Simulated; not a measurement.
Input:

Input:
```yaml
crystal:
  periodic: [false, false, false]
  atoms:
    - {symbol: C, position_ang: [-0.01391223, 1.10555582, 0.01242075]}
    - {symbol: S, position_ang: [0.00131840, -0.69162862, -0.00793970]}
    - {symbol: H, position_ang: [1.03361851, 1.42417014, 0.04011488]}
    - {symbol: H, position_ang: [-0.50619286, 1.49393861, 0.90330915]}
    - {symbol: H, position_ang: [-0.46504668, 1.51461421, -0.89091335]}
basis:
  gaussian:
    orbitals: def2-TZVPD
hamiltonian:
  xc: {name: B3LYP}
total_charge: -1
```

Question: Predict the final energy.

Answer: -438.17274 Eh (B3LYP/def2-TZVPD). The basis has 110 functions.
